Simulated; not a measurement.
Species: CF₄, charge 0, singlet. CF4 (tetrafluoromethane, SMILES C(F)(F)(F)F).
B3LYP-D3(BJ)/def2-TZVP minimum from the program:
```xyz
5

C      0.0000     0.0000     0.0000
F      0.7629     0.7657     0.7682
F     -0.7843    -0.7493     0.7628
F     -0.7467     0.7653    -0.7843
F      0.7680    -0.7817    -0.7466
```

Total energies in hartree. UHF or UKS for unpaired electrons; spin-orbit terms are left out. Correlated methods leave the cores frozen. No relativity.

| species | HF/cc-pVTZ | CCSD(T)/cc-pVTZ | HF/cc-pVQZ | CCSD(T)/cc-pVQZ | CCSD(T)/cc-pVDZ | CCSDT(Q)/cc-pVDZ |
|---|---|---|---|---|---|---|
| 1: CF4 (tetrafluoromethane, SMILES FC(F)(F)F) | -435.81322 | -437.00089 | -435.84829 | -437.13939 | -436.56041 | -436.56275 |
| 2: C (triplet) | -37.69157 | -37.78076 | -37.69331 | -37.78654 | -37.76038 | -37.76071 |
| 3: F (doublet) | -99.40552 | -99.62036 | -99.41377 | -99.65026 | -99.52757 | -99.52776 |

Task: Work out the enthalpy of formation at 298 K (by atomisation, with harmonic B3LYP-D3(BJ) thermal terms and the atoms' measured values of the G2/97 table; no spin-orbit terms) in kcal/mol: take Hartree-Fock from cc-pVQZ, extrapolate the CCSD(T) correlation energy as X^-3 (X = 3, 4), and add CCSDT(Q) - CCSD(T) in cc-pVDZ. The further terms named in the bracket sum to +0.40320 hartree. 1 hartree = 627.51 kcal/mol.

Result: 
Species 1: correlation (64·(-1.29110) - 27·(-1.18767))/37 = -1.36658; step -0.00234; E1 = -435.84829 + (-1.36658) + (-0.00234) = -437.21721
Species 2: correlation (64·(-0.09323) - 27·(-0.08919))/37 = -0.09618; step -0.00033; E2 = -37.69331 + (-0.09618) + (-0.00033) = -37.78982
Species 3: correlation (64·(-0.23649) - 27·(-0.21484))/37 = -0.25229; step -0.00019; E3 = -99.41377 + (-0.25229) + (-0.00019) = -99.66625
+1·E1 -1·E2 -4·E3 +0.40320 = -0.35919 hartree = -225.4 kcal/mol. Measured: -223.1 kcal/mol, -933.4 kJ/mol (Active Thermochemical Tables 1.112 (ions: stationary electron), as tabulated in the package chemicals); atomic spin-orbit terms, which the calculations lack, would raise the computed values. The composite differs from it by -2.3 kcal/mol; core, relativistic and spin-orbit terms are not in it.
